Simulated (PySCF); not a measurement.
Gas-phase reaction: 5 CHF2 + 3 CH3 → 4 CH3F + 2 C2HF3

Method: PySCF energies (xtb for GFN2) plus ideal-gas RRHO corrections (1 bar). † marks an energy on the PBE0/def2-TZVP geometry and frequencies; other levels use their own. 6-31G* has spherical d functions here. Open shells (unrestricted): CHF2 (multiplicity 2), CH3 (multiplicity 2); the rest are closed-shell singlets. GFN2 has no spin-polarisation term. B3LYP is the form with VWN-RPA correlation. CHF2: computed as isolated molecules; such fragments, hydroxides, amides, oligomers or adducts are transient or little studied in the gas.

BLYP/def2-TZVP† gives ΔH°(298 K) = -1071 kJ.

### Question
What do GFN2-xTB, PBE0/def2-SVP†, B3LYP/6-31G* give?

### Answer
GFN2-xTB: -1665 kJ; PBE0/def2-SVP†: -1083 kJ; B3LYP/6-31G*: -1090 kJ. For scale, ΔH°(298 K) is -1071 kJ at this level, -1158 kJ at ωB97M-V/def2-TZVP†, and runs from -1665 to -683 kJ over the 20 levels computed.
